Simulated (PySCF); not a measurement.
An unknown gives this computed stick spectrum. Method: TDDFT wB97X-D/def2-SVPD, vertical, gas phase, core orbitals frozen in the response (PySCF). Geometries: PBE0-D3(BJ)/def2-SVP, one conformer each.

```csv
state,λ (nm),f
S1,279.3,0.0011
S2,239.2,0.0019
S3,232.1,0.104
S4,231.6,0.0003
S5,207.9,0.116
S6,178.4,0.273
S7,172.0,0.388
S8,170.9,0.0006
S9,168.4,0.271
S10,160.8,0.0011
```

Orbital energies (eV): HOMO-3 -10.59, HOMO-2 -10.58, HOMO-1 -9.79, HOMO -9.62, LUMO -0.14, LUMO+1 0.69, LUMO+2 2.13.

Question: Which structure fits? All have the formula C6H5NO2.
A. `O=[N+]([O-])c1ccccc1`
B. `O=C(O)C1=CC=CC=N1`
C. `O1C([C@@H](C(=C1)C)C#N)=O`

Answer: B. Its S1 lies at 4.44 eV; the nearest of the others has S1 at 4.08 eV. S1 is HOMO→LUMO (96%). Löwdin shares by element: HOMO nitrogen 48%, carbon 17% or more, oxygen 12% or more (atoms not listed hold the other 23%); LUMO carbon 45% or more, nitrogen 14% (atoms not listed hold the other 42%). At the same level the other candidates give, for their lowest levels:
- `CC1=COC(=O)[C@@H]1C#N`: 222 nm (f 0.038); 218 nm (f 0.058); 178 nm (f 0.021); 176 nm (f 0.088); 166 nm (f 0.019); HOMO -9.59, LUMO 0.48 eV
- `O=[N+]([O-])c1ccccc1`: 304 nm (f 0.000); 272 nm (f 0.000); 254 nm (f 0.019); 238 nm (f 0.219); 197 nm (f 0.005); HOMO -9.94, LUMO -0.90 eV

Shape of the structure used: `[O:1]=[C:2]([OH:3])[c:4]1[cH:5][cH:6][cH:7][cH:8][n:9]1`: O1–C2–C4–C5 0°, H–O3–C2–O1 0°.

Cost: 3 timed runs behind this (TDDFT wB97X-D/def2-SVPD; inputs of 14 atoms) took 72 s to 3.5 min of wall time each, on one thread of Intel Xeon Platinum 8488C or Intel Xeon Platinum 8559C (where recorded). Some hosts were shared with other jobs, which can slow a run.
